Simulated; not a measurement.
Relaxing AlSn₃

The calculation used an electronic-structure code, DFT PBE, scalar-relativistic, plane waves, PAW. Cutoff 420 eV, Γ-centred k mesh, Gaussian smearing, no spin polarisation in the final step.

AlSn₃ was placed on the Cu3Au (L1_2) structure type (Pm-3m, No. 221), with Al in place of Au, Sn in place of Cu, at a guessed volume.

```
Al Sn
1.0
     4.48316    0.00000    0.00000
     0.00000    4.48316    0.00000
     0.00000    0.00000    4.48316
Al Sn
1 3
Direct
  0.00000 0.00000 0.00000
  0.00000 0.50000 0.50000
  0.50000 0.00000 0.50000
  0.50000 0.50000 0.00000
```

Cell and atoms relax at zero pressure; the relaxation can't lower the symmetry of the start. After a coarse first stage the cell is made exact in the group found at 0.06 Å.

Formation energies are uncorrected and refer to the elements' standard structures at the same level.

Which crystal results?

It keeps Pm-3m (No. 221). The result has the Cu3Au (L1_2) structure. Conventional cell: a = 4.682 Å. Al is coordinated by 12 Sn at 3.31 Å; Sn is coordinated by 4 Al at 3.31 Å and 8 Sn at 3.31 Å.

```xyz
4
Lattice="4.6817 0.0000 0.0000 0.0000 4.6817 0.0000 0.0000 0.0000 4.6817" Properties=species:S:1:pos:R:3 pbc="T T T"
Al    0.0000    0.0000    0.0000
Sn    0.0000    2.3408    2.3408
Sn    2.3408    0.0000    2.3408
Sn    2.3408    2.3408    0.0000
```

What are its volume, energy, density and gap?

The volume per atom is 25.65 Å³. The density is 6.20 g/cm³, the energy over the elements is 0.15 eV/atom and the gap on the 10×10×10 mesh is 0 eV (a metal).

The final run used a 10×10×10 mesh on its 4-atom cell and 0.10 eV smearing. For metals, differences of a few meV/atom aren't resolved. A structure relaxed within its symmetry needn't be a true minimum.

Cost: 3 runs of about 0.5 core-minutes in all, on Arm Neoverse V1 (shared hosts).